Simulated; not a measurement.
Input (B2GP-PLYP/def2-TZVPD):

Input:
```yaml
crystal:
  periodic: [false, false, false]
  atoms:
    - {symbol: O, position_ang: [-0.00091616, -0.01015443, 0.67280603]}
    - {symbol: C, position_ang: [0.00071614, 0.00793741, -0.52591197]}
    - {symbol: H, position_ang: [-0.00265489, 0.95544190, -1.09932737]}
    - {symbol: H, position_ang: [0.00568738, -0.92183092, -1.12764904]}
basis:
  gaussian:
    orbitals: def2-TZVPD
hamiltonian:
  xc: {name: B2GP-PLYP}
magnetization: {spin_polarized: false}
correlation: {electrons: outside_noble_gas}
```

Output:

```
Functional definition: B2GP-PLYP
integrals: 0.04 GiB planned
635 factors; integrals over basis functions are off by at most 1.1e-3 eV
mean field: 0.23 GiB planned
mean field evaluation 1: about -3107.5927 eV, gradient 3.5e1 eV
mean field evaluation 2: about -3107.5934 eV, gradient 3.5e1 eV
mean field evaluation 4: about -3109.7636 eV, gradient 3.0e0 eV
mean field evaluation 8: about -3109.7871 eV, gradient 8.8e-2 eV
mean field evaluation 16: about -3109.7871 eV, gradient 2.0e-6 eV
mean field -3109.78711235 eV, -114.2825684893 hartree, gradient 2.0e-6 eV, S^2 0.000000; 0 other end points of the search recorded, 0 dependent functions left out
2 core orbitals not correlated
reference -3109.78720848 eV, -114.2825720222 hartree; 6, 6 occupied and 87, 87 virtual orbitals, 635 factors
second order -12.26037297 eV of doubles, -0.00000000 eV of singles
Total energy: -3114.20094275 eV, -114.4447737648 hartree
```
